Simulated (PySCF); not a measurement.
**SVWN5/STO-3G run of HNC (hydrogen isocyanide)**

Aim: the energy change on altering one bond length of HNC (hydrogen isocyanide) at SVWN5/STO-3G, from 2 runs. Input form: a Python script.

The results are computed with PySCF 2.14.0.

18 further runs of the same task are left out: 7 that didn't finish, 11 set aside as unsound or not needed.

## 1. The system as given

HNC has 3 atoms, charge 0, and is taken as a singlet. As SMILES, `[C-]#[NH+]`. Geometry: relaxed at GFN2-xTB.

Bond lengths: C1–N2 1.158 Å, N2–H3 0.998 Å. Angles: C1–N2–H3 180.0°.

## 2. The energy at SVWN5/STO-3G

calc.py

```python
from pyscf import gto, dft

molecule = gto.M(
    atom=[
    ('C', (-0.621730, 0.881050, -0.240870)),
    ('N', (0.030280, -0.042450, 0.011770)),
    ('H', (0.591450, -0.838600, 0.229100)),
],
    basis='sto-3g',
    verbose=3,
    max_memory=1860,
)

ks = dft.RKS(molecule)
ks.xc = 'svwn'
ks.grids.level = 5
ks.conv_tol = 1e-10
ks.kernel()
if not ks.converged:
    ks = ks.newton().run(ks.mo_coeff, ks.mo_occ)

e_tot = ks.e_tot
print(f'total energy: {e_tot:.8f} hartree')
```

The run is started by

```
$ OMP_NUM_THREADS=1 python calc.py
```

The program printed:

```text
converged SCF energy = -91.343236099265
total energy: -91.34323610 hartree
```

Wall time 1.3 s (1 thread of Arm Neoverse V1, shared host); peak memory 0.12 GiB.

## 3. The distorted shape, same level

mol.xyz

```xyz
3
CHN
C     -1.143312     1.619813    -0.442972
N      0.030280    -0.042450     0.011770
H      0.591450    -0.838600     0.229100
```

calc.py

```python
from pyscf import gto, dft

mol = gto.Mole()
mol.atom = 'mol.xyz'
mol.verbose = 3
mol.basis = 'sto-3g'
mol.max_memory = 1860
mol.build()

myscf = dft.RKS(mol, xc='svwn')
myscf.conv_tol = 1e-10
myscf.grids.level = 5
myscf.kernel()
if not myscf.converged:
    myscf = myscf.newton().run(myscf.mo_coeff, myscf.mo_occ)

e_final = myscf.e_tot
print('Final energy', e_final)
```

The run is started by

```
$ OMP_NUM_THREADS=1 python calc.py
```

The program printed:

```text
SCF not converged.
SCF energy = -90.996197553423
converged SCF energy = -90.9961975757455
Final energy -90.99619757574547
```

Wall time 2.1 s (1 thread of Arm Neoverse V1, shared host); peak memory 0.14 GiB.

## 4. What came out

At SVWN5/STO-3G:

| quantity | value |
| --- | --- |
| first shape: total energy | -91.34324 Eh |
| first shape: dipole moment | 2.80 D |
| first shape: HOMO energy | -4.27 eV |
| first shape: LUMO energy | 2.77 eV |
| first shape: HOMO–LUMO gap | 7.04 eV |
| distorted shape: total energy | -90.99620 Eh |
| distorted shape: dipole moment | 0.59 D |
| distorted shape: HOMO energy | -2.31 eV |
| distorted shape: LUMO energy | -0.89 eV |
| distorted shape: HOMO–LUMO gap | 1.42 eV |
| energy change with the C1–N2 bond stretched from 1.158 to 2.085 Å | 9.443 eV |

With the C1–N2 bond stretched from 1.158 to 2.085 Å the energy rises by 9.44 eV (911 kJ/mol). The first shape isn't relaxed at this level, so the change isn't measured from a minimum. A restricted reference can't describe the breaking bond well at this length. The minimal basis adds a large error of its own. Mulliken charges (first shape) run from -0.32 on N2 to +0.28 on H3; they depend strongly on the basis. Mulliken charges (distorted shape) run from -0.30 on N2 to +0.20 on H3; they depend strongly on the basis.
